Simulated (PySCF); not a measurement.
PySCF input (M06-2X/def2-TZVPD):

```python
from pyscf import gto, scf, dft

mol = gto.M(
    atom='''
    O     0.16648706   -0.70931098    0.16521394
    C    -0.01381313    0.67922663   -0.11817932
    C     1.43955763   -1.15721352    0.09942835
    C    -1.49052210    0.99460167   -0.05875851
    H     0.54771103    1.26663251    0.61598981
    H     0.39719059    0.89500950   -1.11146464
    H     2.15719458   -0.59958150   -0.49164286
    H     1.54213033   -2.21892541    0.26244535
    H    -2.04086846    0.40609664   -0.79376212
    H    -1.89139743    0.77281797    0.93086873
    H    -1.65519161    2.05274955   -0.26908893
    ''',
    basis='def2-tzvpd',
    charge=0,
    spin=1,
    verbose=4,
)

mf = dft.UKS(mol, xc='m062x').density_fit(auxbasis='def2-universal-jkfit')
mf.grids.level = 4
mf.conv_tol = 1e-9
mf.max_cycle = 100
mf.max_memory = 1500
mf.kernel()
if not mf.converged:
    mf = mf.newton()
    mf.kernel(mf.make_rdm1())
for _ in range(2):
    mo, _, stable, _ = mf.stability(return_status=True)
    if stable:
        break
    mf.kernel(mf.make_rdm1(mo, mf.mo_occ))
mf.analyze()
```

End of the output:

```
Extra cycle  E= -193.662664853211  delta_E= -4.55e-12  |g|= 4.8e-06  |ddm|= 1.38e-05
converged SCF energy = -193.662664853211  <S^2> = 0.75475776  2S+1 = 2.0047521
uhf_internal: lowest eigs of H = [0.33135971 0.37611631 0.39475714]
<class 'pyscf.df.df_jk.DFUKS'> wavefunction is stable in the internal stability analysis
**** SCF Summaries ****
Total Energy =                        -193.662664853211254
Nuclear Repulsion Energy =             126.101501387083772
One-electron Energy =                 -511.091627940329147
Two-electron Energy =                  191.327461700034121
Two-electron Coulomb Energy =          218.702192967054600
DFT Exchange-Correlation Energy =      -27.374731267020465
HOMO-LUMO gap [eV] =                     6.015338682277145
**** MO energy ****
                             alpha | beta                alpha | beta
MO #1   energy= -19.6566281484468  | -19.6523377951177  occ= 1 | 1
MO #2   energy= -10.5925347608879  | -10.5926200925989  occ= 1 | 1
MO #3   energy= -10.5762696391475  | -10.5693452156302  occ= 1 | 1
MO #4   energy= -10.5312106410309  | -10.5312216960003  occ= 1 | 1
MO #5   energy= -1.18981344034228  | -1.1757099474046   occ= 1 | 1
MO #6   energy= -0.872901962265811 | -0.868911660140345 occ= 1 | 1
MO #7   energy= -0.756982943749307 | -0.739708568350334 occ= 1 | 1
MO #8   energy= -0.699621282210355 | -0.686526128164108 occ= 1 | 1
MO #9   energy= -0.577133343230273 | -0.566029850356894 occ= 1 | 1
MO #10  energy= -0.565238634663534 | -0.553104403590339 occ= 1 | 1
MO #11  energy= -0.550064669745774 | -0.540403172828174 occ= 1 | 1
MO #12  energy= -0.469742602001396 | -0.457813570212538 occ= 1 | 1
MO #13  energy= -0.457945162769722 | -0.450211949157902 occ= 1 | 1
MO #14  energy= -0.440368136307835 | -0.436086752409211 occ= 1 | 1
MO #15  energy= -0.409266234440627 | -0.402402139212199 occ= 1 | 1
MO #16  energy= -0.397021592456517 | -0.375607605257095 occ= 1 | 1
MO #17  energy= -0.229504581999286 | -0.0084449609327244 occ= 1 | 0
MO #18  energy= 0.0203694218006267 | 0.0161690500707225 occ= 0 | 0
MO #19  energy= 0.0377558688112437 | 0.0315543009856652 occ= 0 | 0
MO #20  energy= 0.047497621999151  | 0.0450205767951424 occ= 0 | 0
MO #21  energy= 0.0655007148849591 | 0.0661284242595277 occ= 0 | 0
MO #22  energy= 0.0711971550150566 | 0.0706442540236453 occ= 0 | 0
MO #23  energy= 0.0875451683743079 | 0.0831374896134186 occ= 0 | 0
MO #24  energy= 0.106592114101565  | 0.0995964171556629 occ= 0 | 0
MO #25  energy= 0.110161635255165  | 0.104187916929753  occ= 0 | 0
MO #26  energy= 0.113031169932313  | 0.109050694822555  occ= 0 | 0
MO #27  energy= 0.128299118196656  | 0.126685106678206  occ= 0 | 0
MO #28  energy= 0.132698502049751  | 0.129334305798215  occ= 0 | 0
MO #29  energy= 0.153975817086084  | 0.142504336813219  occ= 0 | 0
MO #30  energy= 0.16766063538237   | 0.157455385107136  occ= 0 | 0
MO #31  energy= 0.174881499595762  | 0.1733156869967    occ= 0 | 0
MO #32  energy= 0.198734541296796  | 0.185690728916043  occ= 0 | 0
MO #33  energy= 0.20211015737417   | 0.191488356393836  occ= 0 | 0
MO #34  energy= 0.216392627836847  | 0.209883004610586  occ= 0 | 0
MO #35  energy= 0.22994973288267   | 0.21947302835459   occ= 0 | 0
MO #36  energy= 0.235774725470654  | 0.231231250870973  occ= 0 | 0
MO #37  energy= 0.241759087097436  | 0.236146065383315  occ= 0 | 0
MO #38  energy= 0.247914256280141  | 0.241683171057224  occ= 0 | 0
MO #39  energy= 0.256422853516937  | 0.250996930380601  occ= 0 | 0
MO #40  energy= 0.263377292535283  | 0.257300231492252  occ= 0 | 0
MO #41  energy= 0.271930812212398  | 0.269666267505975  occ= 0 | 0
MO #42  energy= 0.276591796876896  | 0.27321013632303   occ= 0 | 0
MO #43  energy= 0.288274344945121  | 0.283858762791922  occ= 0 | 0
MO #44  energy= 0.294422864156293  | 0.291450582517392  occ= 0 | 0
MO #45  energy= 0.300145977537318  | 0.295021265822333  occ= 0 | 0
MO #46  energy= 0.302534737020316  | 0.299879205143773  occ= 0 | 0
MO #47  energy= 0.31509723867295   | 0.308141855614245  occ= 0 | 0
MO #48  energy= 0.316668425393457  | 0.317150163616657  occ= 0 | 0
MO #49  energy= 0.323883350346722  | 0.318968669263183  occ= 0 | 0
MO #50  energy= 0.334458936346962  | 0.324297190175461  occ= 0 | 0
MO #51  energy= 0.337350367459568  | 0.324667687467305  occ= 0 | 0
MO #52  energy= 0.343509314716135  | 0.337129983213133  occ= 0 | 0
MO #53  energy= 0.353048515268812  | 0.344602909804587  occ= 0 | 0
MO #54  energy= 0.35652037844721   | 0.347712817222152  occ= 0 | 0
MO #55  energy= 0.371582005050925  | 0.36164333645621   occ= 0 | 0
MO #56  energy= 0.385603415501315  | 0.373505119850884  occ= 0 | 0
MO #57  energy= 0.392223309589033  | 0.386493305035096  occ= 0 | 0
MO #58  energy= 0.40145485726793   | 0.393091729750461  occ= 0 | 0
MO #59  energy= 0.40417874623084   | 0.39458952099835   occ= 0 | 0
MO #60  energy= 0.412299948759597  | 0.400710244965828  occ= 0 | 0
MO #61  energy= 0.421368556953048  | 0.414024118390931  occ= 0 | 0
MO #62  energy= 0.426242069852413  | 0.417281259927058  occ= 0 | 0
MO #63  energy= 0.438861624394649  | 0.423836670678844  occ= 0 | 0
MO #64  energy= 0.441256848429807  | 0.436370456684811  occ= 0 | 0
MO #65  energy= 0.453493658941614  | 0.4423597484436    occ= 0 | 0
MO #66  energy= 0.466073908888592  | 0.458768015671667  occ= 0 | 0
MO #67  energy= 0.478348159735815  | 0.465463750558768  occ= 0 | 0
MO #68  energy= 0.480857729453647  | 0.478469226888921  occ= 0 | 0
MO #69  energy= 0.48810898407887   | 0.478628198596177  occ= 0 | 0
MO #70  energy= 0.51211628609098   | 0.499252158984099  occ= 0 | 0
MO #71  energy= 0.522929353670267  | 0.507839776138918  occ= 0 | 0
MO #72  energy= 0.540217069392417  | 0.517582783610348  occ= 0 | 0
MO #73  energy= 0.544715269888101  | 0.537103033487344  occ= 0 | 0
MO #74  energy= 0.573596216217666  | 0.563243342887894  occ= 0 | 0
MO #75  energy= 0.608260937139843  | 0.595609974872392  occ= 0 | 0
MO #76  energy= 0.631730399868171  | 0.620324586764458  occ= 0 | 0
MO #77  energy= 0.640697316688177  | 0.626036374891337  occ= 0 | 0
MO #78  energy= 0.641737868656533  | 0.637540797971605  occ= 0 | 0
MO #79  energy= 0.665867265184328  | 0.663581840201446  occ= 0 | 0
MO #80  energy= 0.679785129311704  | 0.673248163043049  occ= 0 | 0
MO #81  energy= 0.696674627695929  | 0.694282500296973  occ= 0 | 0
MO #82  energy= 0.723927914289745  | 0.713106247807372  occ= 0 | 0
MO #83  energy= 0.726812478308913  | 0.722183549602946  occ= 0 | 0
MO #84  energy= 0.729947107713103  | 0.727086949251195  occ= 0 | 0
MO #85  energy= 0.734078055716586  | 0.731229347908308  occ= 0 | 0
MO #86  energy= 0.745142594692719  | 0.736155427652562  occ= 0 | 0
MO #87  energy= 0.764517235210043  | 0.761716689425253  occ= 0 | 0
MO #88  energy= 0.771480709562449  | 0.768041613098102  occ= 0 | 0
MO #89  energy= 0.781416505018836  | 0.783139431347277  occ= 0 | 0
MO #90  energy= 0.794703683094212  | 0.789694272802783  occ= 0 | 0
MO #91  energy= 0.800191389983912  | 0.795927081413716  occ= 0 | 0
MO #92  energy= 0.83692322827498   | 0.828532538477816  occ= 0 | 0
MO #93  energy= 0.87405665188416   | 0.87346115541045   occ= 0 | 0
MO #94  energy= 0.914485192472785  | 0.912125058522502  occ= 0 | 0
MO #95  energy= 0.939351518049827  | 0.940260589364673  occ= 0 | 0
MO #96  energy= 0.941631054793267  | 0.943744244939897  occ= 0 | 0
MO #97  energy= 0.984506642685961  | 0.984724799158184  occ= 0 | 0
MO #98  energy= 1.00256342608586   | 1.00093061944378   occ= 0 | 0
MO #99  energy= 1.01835696605659   | 1.01661809821511   occ= 0 | 0
MO #100 energy= 1.03820038435807   | 1.03753592187563   occ= 0 | 0
MO #101 energy= 1.0817239246374    | 1.08003237345374   occ= 0 | 0
MO #102 energy= 1.0994622452307    | 1.09779941741075   occ= 0 | 0
MO #103 energy= 1.13211338142206   | 1.12527386033592   occ= 0 | 0
MO #104 energy= 1.15466717369844   | 1.15140804499287   occ= 0 | 0
[...]
```
